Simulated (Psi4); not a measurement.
# UCAM-B3LYP/aug-cc-pVTZ run of SiCl (SMILES [Si]Cl)

What is the vertical doublet–quartet gap of SiCl at UCAM-B3LYP/aug-cc-pVTZ? 

The calculation is run with Psi4 1.11.

3 further runs of the same task are left out: 3 that didn't finish.

### Step 1. Starting point

SiCl has 2 atoms, charge 0, and is taken as a doublet. As SMILES, `[Si]Cl`. The shape is that of a PBE0-D4/def2-TZVP optimisation.

Bond lengths: Si1–Cl2 2.067 Å.

### Step 2. Energy and forces at UCAM-B3LYP/aug-cc-pVTZ

The input, job.inp:

```
memory 2.2 GB

molecule m {
  0 2
  Si
  Cl 1 2.067112
  units angstrom
  symmetry c1
}

set reference uks
set puream true
set e_convergence 1e-09
set d_convergence 1e-08
set scf_type pk
set dft_radial_points 99
set dft_spherical_points 590
set maxiter 100

energy_value, wavefunction = gradient("cam-b3lyp/aug-cc-pVTZ", return_wfn=True)
oeprop(wavefunction, "MULLIKEN_CHARGES", "QUADRUPOLE", "DIPOLE", title="CAM-B3LYP")
print_variables()
```

Launch:

```
$ psi4 job.inp job.out -n 1
```

job.out:

```text
[...]
  Running in c1 symmetry.
[...]
  Nuclear repulsion =   60.927601474646757
[...]
  Multiplicity = 2
[...]
  Nalpha       = 16
  Nbeta        = 15
[...]
    Number of basis functions: 100
[...]
   @UKS iter   1:  -749.68959213862854   -3.93095e-01   2.68369e-03 DIIS/ADIIS
[...]
   @UKS iter  11:  -749.71385875390342   -4.05862e-11   7.84278e-09 DIIS
[...]
   @S^2 Observed:                7.563914145E-01
[...]
    Orbital Energies [Eh]
    ---------------------
    Alpha Occupied:
       1A   -101.637978     2A    -66.270990     3A     -9.544687
       4A     -7.304754     5A     -7.302519     6A     -7.301464
       7A     -5.407590     8A     -3.769300     9A     -3.765881
      10A     -3.764231    11A     -0.920587    12A     -0.565911
      13A     -0.424974    14A     -0.419462    15A     -0.391985
      16A     -0.234937
    Alpha Virtual:
      17A     -0.070954    18A      0.013648    19A      0.033454
      20A      0.048181    21A      0.049317    22A      0.075259
      23A      0.087142    24A      0.105503    25A      0.106493
[...]
  @UKS Final Energy:  -749.71385875390342
   => Energetics <=
    Nuclear Repulsion Energy =             60.9276014746467567
    One-Electron Energy =               -1157.5674453534888926
    Two-Electron Energy =                 384.4567643969298842
    DFT Exchange-Correlation Energy =     -37.5307792719911575
    Empirical Dispersion Energy =           0.0000000000000000
    VV10 Nonlocal Energy =                  0.0000000000000000
    Total Energy =                       -749.7138587539034233
[...]
  -Total Gradient:
     Atom            X                  Y                   Z
    ------   -----------------  -----------------  -----------------
       1       -0.000000000001    -0.000000000000     0.003946708682
       2       -0.000000000000    -0.000000000000    -0.003945815094
[...]
 Multipole Moments:
 ------------------------------------------------------------------------------------
     Multipole            Electronic (a.u.)      Nuclear  (a.u.)        Total (a.u.)
 ------------------------------------------------------------------------------------
 L = 1.  Multiply by 2.5417464519 to convert [e a0] to [Debye]
 Dipole X            :          0.0000000            0.0000000            0.0000000
 Dipole Y            :          0.0000000            0.0000000            0.0000000
 Dipole Z            :          0.5051222           -0.8660900           -0.3609678
 Magnitude           :                                                    0.3609678
 L = 2.  Multiply by 1.3450342976 to convert [e a0^2] to [Debye ang]
 Quadrupole XX       :        -20.8212199            0.0000000          -20.8212199
 Quadrupole XY       :         -0.0405496            0.0000000           -0.0405496
[...]
  Mulliken Charges: (a.u.)
   Center  Symbol    Alpha    Beta     Spin     Total
       1    SI     7.36097  6.40378  0.95720  0.23525
       2    CL     8.63903  8.59622  0.04280 -0.23525
   Total alpha = 16.00000, Total beta = 15.00000, Total charge = -0.00000
  Variable Map:
  ----------------------------------------------------------------------------
  "CURRENT ENERGY"              =>    -749.713858753903
  "CURRENT REFERENCE ENERGY"    =>    -749.713858753903
  "DD SOLVATION ENERGY"         =>       0.000000000000
  "DFT FUNCTIONAL TOTAL ENERGY" =>    -749.713858753903
[...]
```

It took 81 s on 1 thread of Intel Xeon at 2.70GHz, shared host; peak memory 1 GiB.

### Step 3. The quartet, same level

The input, job.py:

```python
import psi4

psi4.set_memory(2200000000)
psi4.set_num_threads(1)
psi4.core.set_output_file('clsi.out', False)

mol = psi4.geometry("""
0 4
Si     0.881810    -0.293660     0.452120
Cl    -0.881810     0.293660    -0.452120
symmetry c1
no_reorient
no_com
""")

psi4.set_options({
    'basis': 'aug-cc-pVTZ',
    'reference': 'uks',
    'puream': True,
    'e_convergence': 1e-09,
    'd_convergence': 1e-08,
    'scf_type': 'pk',
    'dft_radial_points': 99,
    'dft_spherical_points': 590,
    'maxiter': 100,
})

result, w = psi4.gradient("CAM-B3LYP", molecule=mol, return_wfn=True)
psi4.oeprop(w, "MULLIKEN_CHARGES", "LOWDIN_CHARGES", "MAYER_INDICES")
print('gradient / Eh bohr^-1')
print(result.np.round(6))
print(f'energy = {w.energy():.10f} Eh')
for k, v in sorted(psi4.core.scalar_variables().items()):
    print(f'{k:45s} {v:18.10f}')
```

Launch:

```
$ python job.py
```

clsi.out (excerpt; [...] marks lines left out):

```text
[...]
  Running in c1 symmetry.
[...]
  Nuclear repulsion =   60.927613994992669
[...]
  Multiplicity = 4
[...]
  Nalpha       = 17
  Nbeta        = 14
[...]
    Number of basis functions: 100
[...]
   @UKS iter   1:  -749.57207418853034   -2.75576e-01   2.43166e-03 DIIS/ADIIS
[...]
   @UKS iter  11:  -749.59409556043420   -4.22915e-11   5.67556e-09 DIIS
[...]
   @S^2 Observed:                3.753048975E+00
[...]
  @UKS Final Energy:  -749.59409556043420
   => Energetics <=
    Nuclear Repulsion Energy =             60.9276139949926687
    One-Electron Energy =               -1156.9778719866749270
    Two-Electron Energy =                 383.9861138239692195
    DFT Exchange-Correlation Energy =     -37.5299513927211166
    Empirical Dispersion Energy =           0.0000000000000000
    VV10 Nonlocal Energy =                  0.0000000000000000
    Total Energy =                       -749.5940955604341980
[...]
 Multipole Moments:
 ------------------------------------------------------------------------------------
     Multipole            Electronic (a.u.)      Nuclear  (a.u.)        Total (a.u.)
 ------------------------------------------------------------------------------------
 L = 1.  Multiply by 2.5417464519 to convert [e a0] to [Debye]
 Dipole X            :          5.2730436           -4.9991382            0.2739055
 Dipole Y            :         -1.7560268            1.6648109           -0.0912159
 Dipole Z            :          2.7035852           -2.5631489            0.1404363
 Magnitude           :                                                    0.3210403
[...]
  -Total Gradient:
     Atom            X                  Y                   Z
    ------   -----------------  -----------------  -----------------
       1       -0.002920820521     0.000972690438    -0.001497557721
       2        0.002919925036    -0.000972392223     0.001497098593
[...]
  Mulliken Charges: (a.u.)
   Center  Symbol    Alpha    Beta     Spin     Total
       1    SI     8.25141  5.58430  2.66711  0.16429
       2    CL     8.74859  8.41570  0.33289 -0.16429
   Total alpha = 17.00000, Total beta = 14.00000, Total charge =  0.00000
  Lowdin Charges: (a.u.)
   Center  Symbol    Alpha    Beta     Spin     Total
       1    SI     8.31807  5.88336  2.43471 -0.20143
       2    CL     8.68193  8.11664  0.56529  0.20143
  Total alpha = 17.00000, Total beta = 14.00000, Total charge =  0.00000
[...]
```

On the terminal:

```text
gradient / Eh bohr^-1
[[-0.002921  0.000973 -0.001498]
 [ 0.00292  -0.000972  0.001497]]
energy = -749.5940955604 Eh
CURRENT ENERGY                                   -749.5940955604
CURRENT REFERENCE ENERGY                         -749.5940955604
DD SOLVATION ENERGY                                 0.0000000000
DFT FUNCTIONAL TOTAL ENERGY                      -749.5940955604
DFT TOTAL ENERGY                                 -749.5940955604
DFT VV10 ENERGY                                     0.0000000000
DFT XC ENERGY                                     -37.5299513927
GRID ELECTRONS ALPHA                               16.9999999368
GRID ELECTRONS BETA                                13.9999999330
GRID ELECTRONS TOTAL                               30.9999998697
NUCLEAR REPULSION ENERGY                           60.9276139950
ONE-ELECTRON ENERGY                             -1156.9778719867
PCM POLARIZATION ENERGY                             0.0000000000
PE ENERGY                                           0.0000000000
SCF ITERATION ENERGY                             -749.5940955604
SCF ITERATIONS                                     11.0000000000
SCF TOTAL ENERGY                                 -749.5940955604
TWO-ELECTRON ENERGY                               383.9861138240
XC GRID RADIAL POINTS                              99.0000000000
XC GRID SPHERICAL POINTS                          590.0000000000
XC GRID TOTAL POINTS                           114372.0000000000
```

Run time: 88 s. Hardware: 1 thread of Intel Xeon at 2.70GHz, shared host; peak memory 1 GiB.

### Step 4. Results

Level: UCAM-B3LYP/aug-cc-pVTZ.

| quantity | value |
| --- | --- |
| doublet: total energy | -749.71386 Eh |
| doublet: dipole moment | 0.92 D |
| doublet: HOMO energy (highest over α and β) | -6.39 eV |
| doublet: LUMO energy (lowest over α and β) | -1.93 eV |
| doublet: ⟨S²⟩ | 0.756 |
| doublet: largest force on an atom | 0.203 eV/Å |
| quartet: total energy | -749.59410 Eh |
| quartet: dipole moment | 0.82 D |
| quartet: HOMO energy (highest over α and β) | -6.94 eV |
| quartet: LUMO energy (lowest over α and β) | -5.22 eV |
| quartet: ⟨S²⟩ | 3.753 |
| quartet: largest force on an atom | 0.176 eV/Å |
| vertical energy of the quartet above the doublet | 3.259 eV |

What this shows: At this shape the quartet lies 3.26 eV (75 kcal/mol) above the doublet.
